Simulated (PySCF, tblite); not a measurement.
# CH2S: Lewis adducts

Aim: compute the Lewis adducts of CH2S (`C=S`).

Computed with tblite 0.8.0 and PySCF 2.14.0 and routines of our own; the level stands in each step. Atoms count from 0.

## 1. The starting structure

4 atoms, charge 0, multiplicity 1; geometry from: start built from the parent or by distance geometry.

## 2. Relaxing the molecule with GFN2-xTB

What the job is given:

```
{"job": {"kind": "relax", "xc": "GFN2-xTB", "basis": "xTB"}, "charge": 0, "multiplicity": 1}
C     -0.073000    -0.012900    -0.190700
S      1.289300    -0.142200    -0.550500
H     -0.576000     0.870300    -0.603000
H     -0.619800    -0.705600     0.426800
```

Started as:

```
$ OMP_NUM_THREADS=1 python redox_run.py task.json out
```

One launch serves the whole session: the jobs run in the order shown.

Output:

```text
step      E/eV     max force
  0    -171.49166   15.858
  1    -172.04766    7.131
  2    -172.57485    3.818
  3    -172.70590    2.273
  4    -172.75835    0.528
  5    -172.76791    0.430
  6    -172.78517    0.376
  7    -172.78751    0.185
  8    -172.78807    0.048
  9    -172.78813    0.024
 10    -172.78816    0.021
 11    -172.78818    0.019
 12    -172.78819    0.013
 13    -172.78820    0.005
```

Step by step:

```tsv
step	energy from step 0 (eV)	largest force (eV/Å)
0	0.0000	15.8576
1	-0.5560	7.1315
2	-1.0832	3.8176
3	-1.2142	2.2726
4	-1.2667	0.5277
5	-1.2763	0.4299
6	-1.2935	0.3763
7	-1.2959	0.1847
8	-1.2964	0.0480
9	-1.2965	0.0239
10	-1.2965	0.0209
11	-1.2965	0.0190
12	-1.2965	0.0134
13	-1.2965	0.0047
```

Distances of close pairs at the start and the end, largest changes first:

```tsv
bond	before (Å)	after (Å)	change (Å)
C0–S1	1.415	1.605	+0.190
C0–H2	1.097	1.082	-0.015
C0–H3	1.077	1.082	+0.005
```

The final coordinates are the input of the step that follows.

## 3. Infrared spectrum with GFN2-xTB

What the job is given:

```
{"job": {"kind": "ir", "xc": "GFN2-xTB", "basis": "xTB"}, "charge": 0, "multiplicity": 1}
C     -0.108700     0.017755    -0.202577
S      1.440677    -0.191120    -0.566897
H     -0.667832     0.868240    -0.570629
H     -0.643676    -0.685329     0.422754
```

Output:

```text
mode    cm-1     km/mol
  1     889.6     10.54
  2     958.0      0.06
  3    1116.6      0.29
  4    1403.2      8.46
  5    3017.0      8.03
  6    3030.8      6.72
ZPE 62.296  H(298)-E 72.554  G(298)-E 3.674 kJ/mol  S 231.02 J/(mol K)
```

Which atoms move in the most intense modes:

```tsv
cm⁻¹	km/mol	atoms
890	10.5	H2 38 %, H3 38 %, C0 23 %
958	0.1	H2 41 %, H3 41 %, C0 16 %
1117	0.3	C0 54 %, S1 30 %
1403	8.5	H3 42 %, H2 42 %, C0 16 %
3017	8.0	H3 51 %, H2 46 %
3031	6.7	H2 47 %, H3 42 %, C0 10 %
```

## 4. Optimising the geometry at PBE0-D3(BJ)/ma-def2-SVP

What the job is given:

```
{"job": {"xc": "PBE0", "basis": "ma-def2-SVP", "d3": "d3bj", "grid": 1, "kind": "geom"}, "charge": 0, "multiplicity": 1}
C     -0.108700     0.017755    -0.202577
S      1.440677    -0.191120    -0.566897
H     -0.667832     0.868240    -0.570629
H     -0.643676    -0.685329     0.422754
```

Output:

```text
step   0  E = -437.12140345  max force = 0.010578
step   1  E = -437.12186240  max force = 0.002462
step   2  E = -437.12186851  max force = 0.000054
optimisation converged
```

It took 1.5 s on 1 thread of Arm Neoverse V1, shared host.

Relaxation path:

```tsv
step	energy from step 0 (eV)	largest force component (eV/Å)
0	0.0000	0.5439
1	-0.0125	0.1266
2	-0.0127	0.0028
```

Distances of close pairs at the start and the end, largest changes first:

```tsv
bond	before (Å)	after (Å)	change (Å)
C0–H2	1.082	1.101	+0.018
C0–H3	1.082	1.101	+0.018
C0–S1	1.605	1.609	+0.003
```

The next job starts from the end point, and lists it.

```tsv
at the end point	value
point group (found at 0.08 Å tolerance)	C2v
rotational constants (GHz, main isotopes)	288.9, 17.720, 16.696
dipole moment (D)	1.85
```

## 5. Harmonic vibrations (CH₂S): PBE0-D3(BJ)/ma-def2-SVP

What the job is given:

```
{"job": {"xc": "PBE0", "basis": "ma-def2-SVP", "d3": "d3bj", "grid": 2, "kind": "hessian"}, "charge": 0, "multiplicity": 1}
C     -0.100015     0.016859    -0.204688
S      1.452509    -0.195374    -0.568340
H     -0.676394     0.878825    -0.573974
H     -0.655269    -0.690387     0.430193
```

Output:

```text
coarse grid: 3952 points
cycle   1  E = -437.0689082587  dE =  6.673e-02  |g| = 1.717e-01  |ddm| = 2.096e+00
cycle   2  E = -437.0427405152  dE =  2.617e-02  |g| = 3.488e-01  |ddm| = 6.577e-01
cycle   3  E = -437.0803208172  dE = -3.758e-02  |g| = 3.177e-02  |ddm| = 3.934e-01
cycle   4  E = -437.0805918158  dE = -2.710e-04  |g| = 1.227e-02  |ddm| = 5.092e-02
cycle   5  E = -437.0806334776  dE = -4.166e-05  |g| = 6.788e-04  |ddm| = 1.437e-02
cycle   6  E = -437.0806335821  dE = -1.045e-07  |g| = 3.735e-04  |ddm| = 1.458e-03
final grid: 33704 points
cycle   7  E = -437.1218626986  dE =  4.052e-06  |g| = 7.465e-03  |ddm| = 1.744e-02
cycle   8  E = -437.1218090466  dE =  5.365e-05  |g| = 1.526e-02  |ddm| = 2.194e-02
cycle   9  E = -437.1218785433  dE = -6.950e-05  |g| = 3.816e-04  |ddm| = 1.586e-02
cycle  10  E = -437.1218785966  dE = -5.330e-08  |g| = 4.380e-05  |ddm| = 6.413e-04
cycle  11  E = -437.1218785971  dE = -4.671e-10  |g| = 1.999e-05  |ddm| = 6.410e-05
cycle  12  E = -437.1218785972  dE = -1.332e-10  |g| = 3.933e-06  |ddm| = 3.483e-05
cycle  13  E = -437.1218785972  dE = -3.865e-12  |g| = 5.565e-07  |ddm| = 5.996e-06
converged SCF energy = -437.1218785972

mode    cm-1
  1     996.4
  2    1023.7
  3    1116.5
  4    1474.9
  5    3089.3
  6    3191.3
ZPE 65.149  H(298)-E 75.327  G(298)-E 6.501 kJ/mol  S 230.84 J/(mol K)
```

Wall time 7 s (1 thread of Arm Neoverse V1, shared host); peak memory 0.57 GiB.

Zero-point energy 65.15 kJ/mol (xTB gave 62.30).

## 6. Harmonic vibrations (CH3−): PBE0-D3(BJ)/ma-def2-SVP

What the job is given:

```
{"job": {"xc": "PBE0", "basis": "ma-def2-SVP", "d3": "d3bj", "grid": 2, "kind": "hessian"}, "charge": -1, "multiplicity": 1}
C      0.132473    -0.101303     0.226832
H      0.872309    -0.010293    -0.598983
H     -0.683927    -0.781647    -0.101811
H     -0.300412     0.903247     0.428426
```

Output:

```text
coarse grid: 2952 points
cycle   1  E = -39.6300159386  dE = -1.044e-01  |g| = 5.493e-01  |ddm| = 1.601e+00
cycle   2  E = -39.3359456765  dE =  2.941e-01  |g| = 1.016e+00  |ddm| = 2.922e+00
cycle   3  E = -39.7426731596  dE = -4.067e-01  |g| = 4.022e-02  |ddm| = 2.512e+00
cycle   4  E = -39.7435272893  dE = -8.541e-04  |g| = 8.000e-03  |ddm| = 1.727e-01
cycle   5  E = -39.7435428731  dE = -1.558e-05  |g| = 2.680e-03  |ddm| = 1.109e-02
cycle   6  E = -39.7435450008  dE = -2.128e-06  |g| = 7.346e-04  |ddm| = 3.839e-03
final grid: 27328 points
cycle   7  E = -39.7500081730  dE = -2.566e-06  |g| = 3.184e-03  |ddm| = 9.447e-03
cycle   8  E = -39.7500023860  dE =  5.787e-06  |g| = 5.374e-03  |ddm| = 8.905e-03
cycle   9  E = -39.7500113056  dE = -8.920e-06  |g| = 5.188e-05  |ddm| = 5.908e-03
cycle  10  E = -39.7500113081  dE = -2.477e-09  |g| = 1.952e-05  |ddm| = 2.224e-04
cycle  11  E = -39.7500113084  dE = -2.870e-10  |g| = 3.877e-06  |ddm| = 9.113e-05
cycle  12  E = -39.7500113084  dE = -1.455e-11  |g| = 8.003e-07  |ddm| = 1.861e-05
converged SCF energy = -39.7500113084

mode    cm-1
  1     792.4
  2    1402.7
  3    1403.3
  4    2930.6
  5    3040.5
  6    3042.0
ZPE 75.434  H(298)-E 85.600  G(298)-E 27.813 kJ/mol  S 193.82 J/(mol K)
```

Run time: 2.3 s. Hardware: 1 thread of Arm Neoverse V1, shared host.

Zero-point energy 75.43 kJ/mol (xTB gave 69.80).

## 7. Single point (CH₂S): wB97X-D3(BJ)/ma-def2-TZVP

Geometry: PBE0-D3(BJ)/ma-def2-SVP.

What the job is given:

```
{"job": {"kind": "sp", "xc": "wB97X", "basis": "ma-def2-TZVP", "d3": "d3bj", "grid": 2}, "charge": 0, "multiplicity": 1}
C     -0.100015     0.016859    -0.204688
S      1.452509    -0.195374    -0.568340
H     -0.676394     0.878825    -0.573974
H     -0.655269    -0.690387     0.430193
```

Output:

```text
coarse grid: 3952 points
cycle   1  E = -437.4696742087  dE =  7.794e-02  |g| = 3.572e-01  |ddm| = 1.410e+00
cycle   2  E = -437.4614654653  dE =  8.209e-03  |g| = 4.729e-01  |ddm| = 6.208e-01
cycle   3  E = -437.5155491550  dE = -5.408e-02  |g| = 3.646e-02  |ddm| = 2.964e-01
cycle   4  E = -437.5160642937  dE = -5.151e-04  |g| = 9.742e-03  |ddm| = 5.703e-02
cycle   5  E = -437.5161346310  dE = -7.034e-05  |g| = 3.860e-03  |ddm| = 2.358e-02
cycle   6  E = -437.5161445436  dE = -9.913e-06  |g| = 1.537e-03  |ddm| = 1.105e-02
final grid: 33704 points
cycle   7  E = -437.5167745560  dE = -1.139e-05  |g| = 3.074e-03  |ddm| = 1.357e-02
cycle   8  E = -437.5167743098  dE =  2.462e-07  |g| = 3.665e-03  |ddm| = 3.717e-03
cycle   9  E = -437.5167774287  dE = -3.119e-06  |g| = 2.624e-04  |ddm| = 2.299e-03
cycle  10  E = -437.5167774869  dE = -5.818e-08  |g| = 9.911e-05  |ddm| = 7.213e-04
cycle  11  E = -437.5167774944  dE = -7.589e-09  |g| = 1.859e-05  |ddm| = 3.069e-04
converged SCF energy = -437.5167774944
```

Run time: 0.83 s. Hardware: 1 thread of Arm Neoverse V1, shared host.

## 8. Optimising the geometry with GFN2-xTB

This step treats CH₃S−, `C[S-]`.

What the job is given:

```
{"job": {"kind": "relax", "xc": "GFN2-xTB", "basis": "xTB"}, "charge": -1, "multiplicity": 1}
C     -0.083800     0.010700    -0.210000
S      1.441800    -0.186700    -0.591400
H     -0.658900     0.871200    -0.570800
H     -0.657800    -0.675800     0.409600
H      0.533200     0.566800     0.516400
```

Output:

```text
step      E/eV     max force
  0    -190.18345   12.166
  1    -191.84296    3.819
  2    -192.33073    2.764
  3    -192.71666    2.208
  4    -192.90585    1.828
  5    -193.09272    1.623
  6    -193.21809    0.947
  7    -193.25818    0.642
  8    -193.27368    0.410
  9    -193.28107    0.273
 10    -193.28726    0.298
 11    -193.28915    0.119
 12    -193.28941    0.046
 13    -193.28951    0.051
 14    -193.28960    0.037
 15    -193.28963    0.018
 16    -193.28963    0.003
```

The steps of the relaxation:

```tsv
step	energy from step 0 (eV)	largest force (eV/Å)
0	0.0000	12.1660
1	-1.6595	3.8193
2	-2.1473	2.7638
3	-2.5332	2.2079
4	-2.7224	1.8279
5	-2.9093	1.6233
6	-3.0346	0.9474
7	-3.0747	0.6420
8	-3.0902	0.4105
9	-3.0976	0.2731
10	-3.1038	0.2976
11	-3.1057	0.1188
12	-3.1060	0.0462
13	-3.1061	0.0508
14	-3.1062	0.0369
15	-3.1062	0.0181
16	-3.1062	0.0030
```

Close pairs (by a distance rule), those that changed most:

```tsv
bond	before (Å)	after (Å)	change (Å)
S1–H4	1.619	2.418	+0.799
C0–S1	1.585	1.805	+0.220
C0–H3	1.088	1.097	+0.008
C0–H4	1.103	1.097	-0.007
C0–H2	1.096	1.097	+0.000
```

The next job starts from the end point, and lists it.

## 9. Infrared spectrum with GFN2-xTB

What the job is given:

```
{"job": {"kind": "ir", "xc": "GFN2-xTB", "basis": "xTB"}, "charge": -1, "multiplicity": 1}
C      0.007176     0.156289    -0.027005
S      1.498250    -0.383930    -0.888811
H     -0.614878     0.774340    -0.685400
H     -0.584176    -0.708585     0.296531
H      0.268138     0.748191     0.858552
```

Output:

```text
mode    cm-1     km/mol
  1     717.7      6.12
  2     928.4      0.18
  3     928.7      0.18
  4    1330.2     87.00
  5    1501.8      2.87
  6    1501.9      2.86
  7    2856.6    102.20
  8    2857.4    102.09
  9    2896.6     94.54
ZPE 92.826  H(298)-E 103.326  G(298)-E 33.618 kJ/mol  S 233.80 J/(mol K)
```

The strongest bands and the atoms that carry them (share of the mass-weighted mode):

```tsv
cm⁻¹	km/mol	atoms
718	6.1	C0 61 %, S1 32 %
928	0.2	H2 48 %, H3 29 %, C0 14 %
1330	87.0	H4 29 %, H3 29 %, H2 29 %, C0 12 %
1502	2.9	H3 46 %, H2 37 %, H4 10 %
1502	2.9	H4 52 %, H2 25 %, H3 16 %
2857	102.2	H4 61 %, H2 22 %
2857	102.1	H3 51 %, H2 39 %
2897	94.5	H3 34 %, H2 33 %, H4 32 %
```

## 10. Geometry optimisation at PBE0-D3(BJ)/ma-def2-SVP

This step treats CH₃S−, `C[S-]`.

What the job is given:

```
{"job": {"xc": "PBE0", "basis": "ma-def2-SVP", "d3": "d3bj", "grid": 1, "kind": "geom"}, "charge": -1, "multiplicity": 1}
C      0.007176     0.156289    -0.027005
S      1.498250    -0.383930    -0.888811
H     -0.614878     0.774340    -0.685400
H     -0.584176    -0.708585     0.296531
H      0.268138     0.748191     0.858552
```

Output:

```text
step   0  E = -437.78328239  max force = 0.010645
step   1  E = -437.78408644  max force = 0.000594
step   2  E = -437.78409129  max force = 0.000100
optimisation converged
```

Run time: 1.6 s. Hardware: 1 thread of Arm Neoverse V1, shared host.

Step by step:

```tsv
step	energy from step 0 (eV)	largest force component (eV/Å)
0	0.0000	0.5474
1	-0.0219	0.0305
2	-0.0220	0.0051
```

Close pairs (by a distance rule), those that changed most:

```tsv
bond	before (Å)	after (Å)	change (Å)
C0–S1	1.805	1.827	+0.022
C0–H3	1.097	1.107	+0.011
C0–H2	1.097	1.107	+0.011
C0–H4	1.097	1.107	+0.011
```

The end geometry stands in the next job.

```tsv
at the end point	value
point group (found at 0.08 Å tolerance)	C3v
rotational constants (GHz, main isotopes)	159.0, 12.851, 12.851
```

## 11. Harmonic vibrations (CH₃S−): PBE0-D3(BJ)/ma-def2-SVP

What the job is given:

```
{"job": {"xc": "PBE0", "basis": "ma-def2-SVP", "d3": "d3bj", "grid": 2, "kind": "hessian"}, "charge": -1, "multiplicity": 1}
C      0.019753     0.151539    -0.034003
S      1.530321    -0.394684    -0.903444
H     -0.629226     0.778324    -0.675984
H     -0.599480    -0.701519     0.305141
H      0.249910     0.753232     0.866661
```

Output:

```text
coarse grid: 4576 points
cycle   1  E = -437.6732312432  dE = -1.046e-01  |g| = 3.998e-01  |ddm| = 2.041e+00
cycle   2  E = -437.6451468971  dE =  2.808e-02  |g| = 5.280e-01  |ddm| = 1.832e+00
cycle   3  E = -437.7430567060  dE = -9.791e-02  |g| = 1.964e-02  |ddm| = 9.450e-01
cycle   4  E = -437.7431565046  dE = -9.980e-05  |g| = 8.293e-03  |ddm| = 5.164e-02
cycle   5  E = -437.7431778313  dE = -2.133e-05  |g| = 1.073e-03  |ddm| = 1.604e-02
cycle   6  E = -437.7431780057  dE = -1.744e-07  |g| = 9.013e-04  |ddm| = 2.971e-03
final grid: 39072 points
cycle   7  E = -437.7841062106  dE = -5.504e-06  |g| = 4.417e-03  |ddm| = 1.604e-02
cycle   8  E = -437.7841026332  dE =  3.577e-06  |g| = 5.641e-03  |ddm| = 1.066e-02
cycle   9  E = -437.7841114922  dE = -8.859e-06  |g| = 3.663e-04  |ddm| = 6.493e-03
cycle  10  E = -437.7841115353  dE = -4.307e-08  |g| = 7.088e-05  |ddm| = 6.171e-04
cycle  11  E = -437.7841115368  dE = -1.502e-09  |g| = 2.006e-05  |ddm| = 1.519e-04
cycle  12  E = -437.7841115370  dE = -1.424e-10  |g| = 2.938e-06  |ddm| = 4.917e-05
cycle  13  E = -437.7841115370  dE = -3.354e-12  |g| = 2.609e-07  |ddm| = 9.303e-06
converged SCF energy = -437.7841115370

mode    cm-1
  1     721.9
  2     927.1
  3     927.1
  4    1303.9
  5    1445.2
  6    1445.2
  7    2964.9
  8    3030.5
  9    3030.6
ZPE 94.484  H(298)-E 104.990  G(298)-E 35.205 kJ/mol  S 234.06 J/(mol K)
```

Run time: 10 s. Hardware: 1 thread of Arm Neoverse V1, shared host; peak memory 0.7 GiB.

Zero-point energy 94.48 kJ/mol (xTB gave 92.83).

## 12. Single point (CH₃S−): wB97X-D3(BJ)/ma-def2-TZVP

Geometry: PBE0-D3(BJ)/ma-def2-SVP.

What the job is given:

```
{"job": {"kind": "sp", "xc": "wB97X", "basis": "ma-def2-TZVP", "d3": "d3bj", "grid": 2}, "charge": -1, "multiplicity": 1}
C      0.019753     0.151539    -0.034003
S      1.530321    -0.394684    -0.903444
H     -0.629226     0.778324    -0.675984
H     -0.599480    -0.701519     0.305141
H      0.249910     0.753232     0.866661
```

Output:

```text
coarse grid: 4576 points
cycle   1  E = -438.1124993989  dE = -1.358e-01  |g| = 4.090e-01  |ddm| = 1.427e+00
cycle   2  E = -438.1574535084  dE = -4.495e-02  |g| = 3.358e-01  |ddm| = 1.066e+00
cycle   3  E = -438.1843273345  dE = -2.687e-02  |g| = 3.249e-02  |ddm| = 3.477e-01
cycle   4  E = -438.1846335652  dE = -3.062e-04  |g| = 1.054e-02  |ddm| = 4.956e-02
cycle   5  E = -438.1846852059  dE = -5.164e-05  |g| = 5.423e-03  |ddm| = 2.668e-02
cycle   6  E = -438.1846969419  dE = -1.174e-05  |g| = 1.330e-03  |ddm| = 1.015e-02
cycle   7  E = -438.1846981357  dE = -1.194e-06  |g| = 2.513e-04  |ddm| = 5.276e-03
final grid: 39072 points
cycle   8  E = -438.1850438986  dE = -1.162e-05  |g| = 2.195e-03  |ddm| = 1.407e-02
cycle   9  E = -438.1850443646  dE = -4.660e-07  |g| = 1.798e-03  |ddm| = 2.706e-03
cycle  10  E = -438.1850450514  dE = -6.868e-07  |g| = 1.278e-04  |ddm| = 1.232e-03
cycle  11  E = -438.1850450582  dE = -6.773e-09  |g| = 7.212e-05  |ddm| = 3.019e-04
converged SCF energy = -438.1850450582
```

Run time: 0.94 s. Hardware: 1 thread of Arm Neoverse V1, shared host.

## 13. Single point (CH3S−): wB97X-D3(BJ)/ma-def2-TZVP in acetone

Geometry: PBE0-D3(BJ)/ma-def2-SVP.

What the job is given:

```
{"job": {"kind": "sp", "xc": "wB97X", "basis": "ma-def2-TZVP", "d3": "d3bj", "grid": 2, "solvent": "acetone"}, "charge": -1, "multiplicity": 1}
C      0.019753     0.151539    -0.034003
S      1.530321    -0.394684    -0.903444
H     -0.629226     0.778324    -0.675984
H     -0.599480    -0.701519     0.305141
H      0.249910     0.753232     0.866661
```

Output:

```text
final grid: 39072 points
cycle   1  E = -438.2876340609  dE = -3.761e-03  |g| = 3.176e-02  |ddm| = 2.874e-01
cycle   2  E = -438.2880750162  dE = -4.410e-04  |g| = 1.853e-02  |ddm| = 1.062e-01
cycle   3  E = -438.2881656635  dE = -9.065e-05  |g| = 4.627e-03  |ddm| = 2.922e-02
cycle   4  E = -438.2881839484  dE = -1.828e-05  |g| = 1.082e-03  |ddm| = 2.565e-02
cycle   5  E = -438.2881849110  dE = -9.626e-07  |g| = 4.105e-04  |ddm| = 5.218e-03
cycle   6  E = -438.2881849843  dE = -7.329e-08  |g| = 1.447e-04  |ddm| = 7.341e-04
cycle   7  E = -438.2881850000  dE = -1.573e-08  |g| = 1.446e-05  |ddm| = 5.780e-04
cycle   8  E = -438.2881850002  dE = -2.244e-10  |g| = 3.137e-06  |ddm| = 7.530e-05
converged SCF energy = -438.2881850002
```

It took 1.1 s on 1 thread of Arm Neoverse V1, shared host.

## 14. Single point (CH₂S): wB97X-D3(BJ)/ma-def2-TZVP in acetone

Geometry: PBE0-D3(BJ)/ma-def2-SVP.

What the job is given:

```
{"job": {"kind": "sp", "xc": "wB97X", "basis": "ma-def2-TZVP", "d3": "d3bj", "grid": 2, "solvent": "acetone"}, "charge": 0, "multiplicity": 1}
C     -0.100015     0.016859    -0.204688
S      1.452509    -0.195374    -0.568340
H     -0.676394     0.878825    -0.573974
H     -0.655269    -0.690387     0.430193
```

Output:

```text
final grid: 33704 points
cycle   1  E = -437.5208582401  dE = -6.583e-04  |g| = 1.973e-02  |ddm| = 1.043e-01
cycle   2  E = -437.5209533869  dE = -9.515e-05  |g| = 1.594e-02  |ddm| = 4.398e-02
cycle   3  E = -437.5210223406  dE = -6.895e-05  |g| = 3.730e-03  |ddm| = 1.352e-02
cycle   4  E = -437.5210342193  dE = -1.188e-05  |g| = 1.067e-03  |ddm| = 1.408e-02
cycle   5  E = -437.5210349851  dE = -7.658e-07  |g| = 4.118e-04  |ddm| = 2.449e-03
cycle   6  E = -437.5210351042  dE = -1.191e-07  |g| = 1.007e-04  |ddm| = 8.774e-04
cycle   7  E = -437.5210351171  dE = -1.290e-08  |g| = 2.209e-05  |ddm| = 5.210e-04
cycle   8  E = -437.5210351174  dE = -2.867e-10  |g| = 2.259e-06  |ddm| = 6.645e-05
converged SCF energy = -437.5210351174
```

It took 0.86 s on 1 thread of Arm Neoverse V1, shared host.

## 15. Single point (H−): wB97X-D3(BJ)/aug-cc-pVQZ in acetone

Geometry: atom.

What the job is given:

```
{"job": {"kind": "sp", "xc": "wB97X", "basis": "aug-cc-pVQZ", "d3": "d3bj", "grid": 2, "solvent": "acetone"}, "charge": -1, "multiplicity": 1}
H      0.000000     0.000000     0.000000
```

Output:

```text
final grid: 5376 points
cycle   1  E = -0.6563018480  dE = -2.384e-02  |g| = 6.311e-02  |ddm| = 5.307e-01
cycle   2  E = -0.6598852036  dE = -3.583e-03  |g| = 2.277e-02  |ddm| = 2.390e-01
cycle   3  E = -0.6605982841  dE = -7.131e-04  |g| = 2.190e-03  |ddm| = 1.382e-01
cycle   4  E = -0.6606068809  dE = -8.597e-06  |g| = 1.005e-04  |ddm| = 1.588e-02
cycle   5  E = -0.6606068848  dE = -3.852e-09  |g| = 1.249e-05  |ddm| = 4.165e-04
converged SCF energy = -0.6606068848
```

Wall time 0.06 s (1 thread of Arm Neoverse V1, shared host).

## 16. Relaxing the molecule with GFN2-xTB

This step treats C2H5S−, `CC[S-]`.

What the job is given:

```
{"job": {"kind": "relax", "xc": "GFN2-xTB", "basis": "xTB"}, "charge": -1, "multiplicity": 1}
C     -0.083800     0.010700    -0.210000
S      1.441800    -0.186700    -0.591400
H     -0.658900     0.871200    -0.570800
H     -0.657800    -0.675800     0.409600
C      0.392100     0.910100     0.946800
H      1.390800     1.321400     0.687400
H     -0.305000     1.769600     1.079000
H      0.475400     0.341200     1.886100
```

Output:

```text
step      E/eV     max force
  0    -276.26383   11.198
  1    -277.94889    3.597
  2    -278.56326    1.834
  3    -278.85924    1.519
  4    -279.02669    1.464
  5    -279.22922    1.051
  6    -279.29854    0.504
  7    -279.32384    0.440
  8    -279.34135    0.332
  9    -279.34894    0.248
 10    -279.35266    0.184
 11    -279.35613    0.158
 12    -279.35912    0.191
 13    -279.36227    0.183
 14    -279.36568    0.182
 15    -279.36855    0.159
 16    -279.37008    0.104
 17    -279.37082    0.076
 18    -279.37164    0.097
 19    -279.37320    0.152
 20    -279.37583    0.224
 21    -279.37923    0.247
 22    -279.38250    0.223
 23    -279.38685    0.261
 24    -279.39327    0.328
 25    -279.40067    0.382
 26    -279.40817    0.277
 27    -279.41386    0.201
 28    -279.41701    0.143
 29    -279.41767    0.167
 30    -279.41910    0.093
 31    -279.41937    0.044
 32    -279.41971    0.043
 33    -279.41993    0.056
 34    -279.42015    0.050
 35    -279.42026    0.028
 36    -279.42034    0.031
 37    -279.42041    0.032
 38    -279.42045    0.019
 39    -279.42046    0.008
```

Step by step: (not every step is listed)

```tsv
step	energy from step 0 (eV)	largest force (eV/Å)
0	0.0000	11.1981
1	-1.6851	3.5968
2	-2.2994	1.8335
3	-2.5954	1.5194
4	-2.7629	1.4637
5	-2.9654	1.0509
6	-3.0347	0.5043
7	-3.0600	0.4405
8	-3.0775	0.3318
10	-3.0888	0.1842
12	-3.0953	0.1913
14	-3.1019	0.1820
16	-3.1062	0.1037
18	-3.1078	0.0968
20	-3.1120	0.2239
22	-3.1187	0.2229
24	-3.1294	0.3285
26	-3.1443	0.2773
28	-3.1532	0.1426
30	-3.1553	0.0926
32	-3.1559	0.0426
34	-3.1563	0.0497
35	-3.1564	0.0278
36	-3.1565	0.0306
37	-3.1566	0.0322
38	-3.1566	0.0186
39	-3.1566	0.0075
```

Distances of close pairs at the start and the end, largest changes first:

```tsv
bond	before (Å)	after (Å)	change (Å)
C0–S1	1.585	1.807	+0.223
C4–H5	1.111	1.090	-0.021
C4–H6	1.115	1.097	-0.018
C0–C4	1.541	1.524	-0.016
C0–H3	1.088	1.101	+0.012
C4–H7	1.101	1.090	-0.012
C0–H2	1.096	1.101	+0.005
```

The end geometry stands in the next job.

(Part 1 of 3 ends here.)
